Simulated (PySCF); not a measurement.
Gas-phase reaction: 2 C4H8 (trans-2-butene) → C4H6 (cyclic) + C4H10 (n-butane)

Computed with PySCF and rigid-rotor harmonic-oscillator thermochemistry at 1 bar. 'Table' is the NASA 1993 thermochemical table (part measured, part estimated). † marks an energy on the PBE0/def2-TZVP geometry and frequencies; other levels use their own. MP2 and CCSD(T) freeze the core. 6-31G* has spherical d functions here. All species are closed-shell singlets. B3LYP is the form with VWN-RPA correlation. MP2 isn't extrapolated to the basis-set limit. CCSD(T) isn't extrapolated to the basis-set limit. The table's entry may be an old estimate for C4H8 (trans-2-butene), C4H6 (cyclic) (not checked at source).

```
level              ΔH°(298 K), kJ
-----------------  --------------
table                        52.9
B3LYP/6-31G*           (withheld)
B3LYP/def2-TZVP†             75.7
BLYP/def2-TZVP†        (withheld)
CCSD(T)/def2-SVP†            54.0
HF/6-31G*              (withheld)
M06-2X/def2-TZVP†            56.8
MP2/def2-TZVPP†        (withheld)
LDA/def2-TZVP†               40.8
```

Problem. What belongs in the gaps?

Solution. 
- B3LYP/6-31G*, ΔH°(298 K), kJ: 61.4
- BLYP/def2-TZVP†, ΔH°(298 K), kJ: 85.1
- HF/6-31G*, ΔH°(298 K), kJ: 63.8
- MP2/def2-TZVPP†, ΔH°(298 K), kJ: 47.8
